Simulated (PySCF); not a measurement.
## Functional benchmark on one molecule

Molecule: `InChI=1S/C4H5N/c5-3-4-1-2-4/h4H,1-2H2`.

Molfile (atoms numbered from 1):
```
C4H5N
     RDKit          3D

 10 10  0  0  0  0  0  0  0  0999 V2000
    2.8098   -0.3133   -0.1403 N   0  0  0  0  0  0  0  0  0  0  0  0
    1.7029   -0.2018    0.1837 C   0  0  0  0  0  0  0  0  0  0  0  0
    0.3261   -0.0624    0.5750 C   0  0  0  0  0  0  0  0  0  0  0  0
   -0.7595   -0.6616   -0.2897 C   0  0  0  0  0  0  0  0  0  0  0  0
   -0.5953    0.8176   -0.2376 C   0  0  0  0  0  0  0  0  0  0  0  0
    0.1732   -0.0840    1.6583 H   0  0  0  0  0  0  0  0  0  0  0  0
   -0.4432   -1.1859   -1.1942 H   0  0  0  0  0  0  0  0  0  0  0  0
   -1.6029   -1.1185    0.2330 H   0  0  0  0  0  0  0  0  0  0  0  0
   -0.1647    1.3217   -1.1057 H   0  0  0  0  0  0  0  0  0  0  0  0
   -1.3218    1.4115    0.3218 H   0  0  0  0  0  0  0  0  0  0  0  0
  1  2  3  0
  2  3  1  0
  3  4  1  0
  4  5  1  0
  5  3  1  0
  3  6  1  0
  4  7  1  0
  4  8  1  0
  5  9  1  0
  5 10  1  0
M  END
```

Geometry PBE0-D3(BJ)/def2-SVP throughout; GIAO in PySCF 2.14, gas phase, one conformer, non-relativistic; equivalent atoms averaged; basis pcSseg-2.

Reference values (measured; solution, not stated per compound (mostly CDCl3 or CCl4); Pretsch, Buehlmann, Badertscher, Structure Determination of Organic Compounds, 4th ed. (2009)): δ(C3) = -4.5 ppm, δ(C4/C5) = 6.2 ppm, δ(H6) = 1.29 ppm. Computed shifts are taken against TMS, calculated as an isolated molecule at each level.

**Question.** How do the functionals HF, LDA, PBE, BLYP, BP86, OPBE, KT2, KT3, B97-D, B3LYP, PBE0, mPW1PW91, WP04, B97-2, BHandHLYP, CAM-B3LYP, wB97X-D, LC-wPBE perform against the reference? Times are CPU seconds on shared hosts with different chips, so compare them loosely.

**Answer.** 
```tsv
functional	kind	C3	C4/C5	H6	mean abs. error C	abs. error H	core-s
HF	Hartree–Fock	-7.2	6.0	0.94	1.5	0.35	20
LDA	LDA	-0.8	10.3	1.26	3.9	0.03	39
PBE	GGA	-0.7	10.3	1.18	4.0	0.11	24
BLYP	GGA	-1.4	10.3	1.16	3.6	0.13	51
BP86	GGA	-0.5	10.4	1.18	4.1	0.11	49
OPBE	GGA	0.6	10.5	1.22	4.7	0.07	52
KT2	GGA	-2.1	8.7	1.21	2.4	0.08	52
KT3	GGA	-1.4	9.2	1.20	3.0	0.09	49
B97-D	GGA	-0.8	10.2	1.17	3.8	0.12	49
B3LYP	global hybrid	-2.2	9.5	1.12	2.8	0.17	38
PBE0	global hybrid	-1.8	9.3	1.13	2.9	0.16	38
mPW1PW91	global hybrid	-1.6	9.5	1.13	3.1	0.16	38
WP04	global hybrid	0.8	11.1	1.18	5.1	0.11	36
B97-2	global hybrid	-1.5	9.5	1.12	3.1	0.17	35
BHandHLYP	global hybrid	-4.0	8.2	1.06	1.2	0.23	35
CAM-B3LYP	range-separated hybrid	-2.8	9.0	1.10	2.2	0.19	46
wB97X-D	range-separated hybrid	-1.5	9.7	1.09	3.2	0.20	46
LC-wPBE	range-separated hybrid	-1.4	9.5	1.08	3.2	0.21	59
```

For 13C the closest is BHandHLYP (1.2 ppm, with HF practically level) and the furthest WP04 (5.1 ppm).

For 1H the closest is LDA (0.03 ppm) and the furthest HF (0.35 ppm). One molecule is a small sample, and vibrational and solvent effects are absent from the calculation.

Hardware used for the timed runs behind this: one thread of AMD EPYC 9R45 or Arm Neoverse N1 (where recorded). Some machines were shared with other jobs.
